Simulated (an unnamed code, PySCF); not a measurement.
This PySCF input computes the CCSD(T)/cc-pVDZ energy of planar triplet NH₃, an excited state (the ground state is a pyramidal singlet):

```python
from pyscf import gto, scf, mp, cc as ccmod

mol = gto.M(
    atom='''
    N     0.00000000    0.00000000   -0.00000000
    H    -0.66921757   -0.87421575    0.00485129
    H    -0.42113606    1.01593440    0.05148382
    H     1.09035363   -0.14171865   -0.05633511
    ''',
    basis='cc-pvdz',
    charge=0,
    spin=2,
    verbose=4,
)

mf = scf.UHF(mol)
mf.conv_tol = 1e-10
mf.max_cycle = 100
mf.kernel()
mo, _, stable, _ = mf.stability(return_status=True)
if not stable:
    mf.kernel(mf.make_rdm1(mo, mf.mo_occ))
mp2 = mp.MP2(mf, frozen=1).run()
cc = ccmod.CCSD(mf, frozen=1)
cc.max_cycle = 100
cc.kernel()
et = cc.ccsd_t()
print(f'E(CCSD(T)) = {cc.e_tot + et:.9f}')
```

Question: Write the same calculation for the unnamed code and say what it gives.

Answer: 
Unnamed-code input:
```yaml
crystal:
  periodic: [false, false, false]
  atoms:
    - {symbol: N, position_ang: [0.00000000, 0.00000000, -0.00000000]}
    - {symbol: H, position_ang: [-0.66921757, -0.87421575, 0.00485129]}
    - {symbol: H, position_ang: [-0.42113606, 1.01593440, 0.05148382]}
    - {symbol: H, position_ang: [1.09035363, -0.14171865, -0.05633511]}
basis:
  gaussian:
    orbitals: cc-pVDZ
magnetization: {spin_polarized: true, initial_magnetization: 2}
correlation: {method: ccsd_t, electrons: outside_noble_gas}
```
It gives -56.19115 Eh, and PySCF -56.19115 Eh, a difference of 0.00 mEh, from the treatment of integrals.
